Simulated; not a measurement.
Input (FCI/cc-pV(D+d)Z): A basis named .json is the Basis Set Exchange file of that set.

Input:
```yaml
crystal:
  periodic: [false, false, false]
  atoms:
    - {symbol: Si, position_ang: [0.00013137, 0.09379286, -0.00506959]}
    - {symbol: H, position_ang: [-1.28673356, -0.65435788, 0.04272540]}
    - {symbol: H, position_ang: [1.28489441, -0.65874222, 0.02824883]}
basis:
  gaussian:
    orbitals: cc-pV_D+d_Z.json
total_charge: 1
magnetization: {spin_polarized: true, initial_magnetization: 1}
correlation: {method: fci, electrons: outside_noble_gas}
```

Output:

```
WARN dft: RAYON_NUM_THREADS=1 ignored (pool sized by the plan → 1); use --threads N
Functional definition: HF
integrals: 0.01 GiB planned
611 factors; integrals over basis functions are off by at most 1.4e-7 eV
mean field: 0.07 GiB planned
mean field evaluation 1: about -7883.4804 eV, gradient 6.6e0 eV
mean field evaluation 2: about -7883.4808 eV, gradient 6.6e0 eV
mean field evaluation 4: about -7883.9882 eV, gradient 6.2e-1 eV
mean field evaluation 8: about -7883.9962 eV, gradient 1.7e-4 eV
mean field -7883.99615112 eV, -289.7315145893 hartree, gradient 2.0e-6 eV, S^2 0.755207; 0 other end points of the search recorded, 0 dependent functions left out
mean field evaluation 16: about -7883.9492 eV, gradient 3.3e-1 eV
5 core orbitals not correlated
reference -7883.94921250 eV, -289.7297896267 hartree; 3, 2 occupied and 25, 26 virtual orbitals, 611 factors
configuration interaction: 0.22 GiB planned
state -7886.29997522 eV, -289.8161785633 hartree
Total energy: -7886.29997522 eV, -289.8161785633 hartree
```
